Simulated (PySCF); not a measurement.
## Complexes of fluoromethane

Gas-phase complexes of fluoromethane, each in one structure from a short search with a few starts, optimised by PBE0-D3(BJ)/def2-SVPD or PBE0-D3(BJ)/def2-TZVPD; other ways of binding may lie lower. Energies in kcal/mol, wB97M-D3(BJ)/def2-TZVPD, counterpoise-corrected (PySCF): interaction is complex less parts frozen as they stand in it, binding adds what it costs to deform them. Contacts are written partner···fluoromethane; electrostatic, Pauli and orbital are terms of the uncorrected same energy, whose rest is dispersion or correlation.

No frequency run checks that these structures are minima. 1 further partner within 0.25 kcal/mol of a listed one is not ranked.

(1) Order these partners of fluoromethane by binding energy, strongest first: methylamine, hydrogen sulfide, carbon monoxide, bromide, dinitrogen, phosphine.

Answers

(1) bromide (-8.3), methylamine (-2.5), hydrogen sulfide (-2.1), phosphine (-1.5), carbon monoxide (-1.1), dinitrogen (-0.7).
```tsv
partner	contact	distance (Å)	binding	interaction	electrostatic	Pauli	orbital
bromide	Br···C	3.42	-8.3	-8.4	-10.1	5.7	-3.2
methylamine	N···H	2.45	-2.5	-2.5	-3.6	3.4	-1.2
hydrogen sulfide	H···F	2.35	-2.1	-2.1	-2.9	2.3	-0.8
phosphine	P···F	3.28	-1.5	-1.5	-1.7	1.5	-0.5
carbon monoxide	C···F	3.07	-1.1	-1.1	-1.3	1.2	-0.3
dinitrogen	N···H	2.92	-0.7	-0.7	-0.5	0.5	-0.2
```

Run times: 7 timed runs behind this (inputs of 6 to 12 atoms) took 13 to 72 s of wall time each (median 24 s), on one thread of various AMD EPYC, Arm Neoverse and Intel Xeon processors. The hosts were shared with other jobs.
